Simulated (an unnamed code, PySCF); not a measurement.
Reaction (SMILES): CS (CH4S) [methanethiol] → [CH3] (CH3) + [SH] (HS) (the C-S bond at the site shown breaks; other sites are not compared here)
Structures are relaxed separately at B3LYP-D3(BJ)/def2-TZVP in the unnamed code.
Geometry of the first species:
```xyz
6

C     -0.0402     1.1565     0.0077
S     -0.0524    -0.6664    -0.0048
H      1.2792    -0.8404     0.0008
H     -1.0838     1.4664     0.0045
H      0.4371     1.5427     0.9058
H      0.4463     1.5550    -0.8800
```
Charge 0, spin multiplicity 1.

Quantity: bond dissociation energy (enthalpy at 298 K, with B3LYP-D3(BJ) rigid-rotor harmonic-oscillator terms from PySCF), in kcal/mol. Correlated levels leave the core frozen unless marked. UHF or UKS for open shells. No spin-orbit coupling. No relativistic terms. CBS(X,Y): correlation extrapolated as X^-3; Hartree-Fock from the larger set.

From measured enthalpies of formation at 298 K: 74.7 kcal/mol (CS (CH4S) -5.5, G2/97 table; [CH3] (CH3) 35.0, ATcT 1.112; [SH] (HS) 34.2, G2/97 table). It holds spin-orbit effects, which the calculations lack, and core correlation, which the frozen-core levels lack. This is an older compilation, not checked against later work.

```json
[
 {"level": "HF/cc-pV(Q+d)Z", "program": "unnamed code", "bond dissociation energy (kcal/mol)": "42.4", "error against measurement": "-32.3"},
 {"level": "BLYP/def2-TZVPD", "program": "unnamed code", "bond dissociation energy (kcal/mol)": "68.6", "error against measurement": "-6.1"},
 {"level": "revPBE-D3(BJ)/def2-TZVPD", "program": "unnamed code + dftd3", "bond dissociation energy (kcal/mol)": "73.3", "error against measurement": "-1.4"},
 {"level": "B3LYP-D4/def2-TZVPD", "program": "unnamed code + dftd4", "bond dissociation energy (kcal/mol)": "70.9", "error against measurement": "-3.8"},
 {"level": "PBE0-D3(BJ)/def2-TZVP", "program": "unnamed code + dftd3", "bond dissociation energy (kcal/mol)": "74.5", "error against measurement": "-0.2"},
 {"level": "PBE-QIDH/def2-TZVPD", "program": "unnamed code", "bond dissociation energy (kcal/mol)": "74.3", "error against measurement": "-0.4"},
 {"level": "MP2/6-31G", "program": "unnamed code", "bond dissociation energy (kcal/mol)": "54.4", "error against measurement": "-20.3"},
 {"level": "MP2/6-31G*", "program": "unnamed code", "bond dissociation energy (kcal/mol)": "71.9", "error against measurement": "-2.8"},
 {"level": "MP2/aug-cc-pV(D+d)Z", "program": "unnamed code", "bond dissociation energy (kcal/mol)": "72.9", "error against measurement": "-1.8"},
 {"level": "MP2/CBS(cc-pV(T+d)Z,cc-pV(Q+d)Z)", "program": "unnamed code", "bond dissociation energy (kcal/mol)": "79.6", "error against measurement": "4.9"},
 {"level": "RI-MP2/def2-TZVPPD", "program": "unnamed code", "bond dissociation energy (kcal/mol)": "76.5", "error against measurement": "1.8"},
 {"level": "RI-MP2/def2-QZVPPD", "program": "unnamed code", "bond dissociation energy (kcal/mol)": "78.2", "error against measurement": "3.5"},
 {"level": "CCSD/cc-pV(T+d)Z", "program": "unnamed code", "bond dissociation energy (kcal/mol)": "68.8", "error against measurement": "-5.9"},
 {"level": "CCSD(T)/STO-3G", "program": "unnamed code", "bond dissociation energy (kcal/mol)": "82.2", "error against measurement": "7.5"},
 {"level": "CCSD(T)/CBS(cc-pV(T+d)Z,cc-pV(Q+d)Z)", "program": "unnamed code", "bond dissociation energy (kcal/mol)": "75.1", "error against measurement": "0.4"}
]
```
